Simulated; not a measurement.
The input, for the program:

```yaml
crystal:
  periodic: [false, false, false]
  atoms:
    - {symbol: Ta, position_ang: [0.000000, 0.000000, 0.000000]}
    - {symbol: Ge, position_ang: [0.000000, 0.000000, 2.504400]}
basis:
  gaussian: {orbitals: def2-SVPD}
magnetization: {spin_polarized: false, initial_magnetization: 3}
correlation: {method: ccsd_t, electrons: outside_noble_gas}
accuracy: high
scf: {omitted_lower_state_checks: [cluster_reference]}
```

```sh
$ dft run in.yaml --threads 1 --pin off --events-out ev --progress --plain --max-ram 2393MiB
```

Task: Roughly how long does this take on 1 thread of Intel Xeon 6975P-C, shared host, and how much host memory?

Result: 27 s wall and 0.35 GiB.

```
these checks for a lower state are left out or cut short: cluster_reference
1252 factors; integrals over basis functions are off by at most 4.2e-9 eV
mean field evaluation 1: about -57994.0836 eV, gradient 1.8e1 eV
mean field evaluation 2: about -57994.1450 eV, gradient 1.8e1 eV
mean field evaluation 4: about -57996.1648 eV, gradient 2.7e0 eV
mean field evaluation 8: about -57996.3206 eV, gradient 9.5e-1 eV
mean field evaluation 16: about -57996.3362 eV, gradient 9.7e-1 eV
mean field evaluation 32: about -57993.6980 eV, gradient 1.6e1 eV
mean field evaluation 64: about -57993.6980 eV, gradient 1.6e1 eV
mean field evaluation 96: about -57992.8287 eV, gradient 1.9e1 eV
mean field evaluation 128: about -57994.9882 eV, gradient 2.5e0 eV
mean field evaluation 160: about -57995.4101 eV, gradient 3.1e0 eV
...
mean field -57996.50046977 eV, -2131.3320808241 hartree, gradient 8.4e-8 eV, S^2 3.750000; 17 other end points of the search recorded, 0 dependent functions left out
18 core orbitals not correlated: weight in the atoms' cores, before any rotation towards them, 0.999 or more for the frozen orbitals, at most 0.001 for the correlated occupied ones
reference -57996.50046977 eV, -2131.3320808241 hartree; 6, 3 occupied and 49, 52 virtual orbitals, 1252 factors
second order -4.40897486 eV of doubles, -0.07010337 eV of singles
...
cycle  27  -5.22442347 eV  change   -1.4e-7 eV  update   1.5e-7
cycle  28  -5.22442345 eV  change    2.0e-8 eV  update   7.9e-8
cycle  29  -5.22442345 eV  change   -2.5e-9 eV  update   4.4e-8
cycle  30  -5.22442342 eV  change    3.5e-8 eV  update   2.3e-8
cycle  31  -5.22442341 eV  change    1.0e-8 eV  update   1.2e-8
cycle  32  -5.22442340 eV  change    3.8e-9 eV  update   6.8e-9
cycle  33  -5.22442340 eV  change   -1.5e-9 eV  update   4.2e-9
cycle  34  -5.22442340 eV  change  -8.4e-10 eV  update   2.4e-9
cycle  35  -5.22442340 eV  change  -3.9e-10 eV  update   1.3e-9
cycle  36  -5.22442340 eV  change   2.1e-10 eV  update  6.3e-10
perturbative correction -0.37180666 eV, -0.0136636427 hartree
WARN: in the space of 9 natural orbitals, full CI finds another state of this spin 0.359 eV below this run's state, or below the method's energy where it doesn't find this run's state
Total energy: -58002.09669983 eV, -2131.5377384856 hartree
Checks for a lower state left out: cluster_reference
```

The T1 diagnostic is 0.070. The program found a lower state of this spin, so this energy isn't the lowest state's.
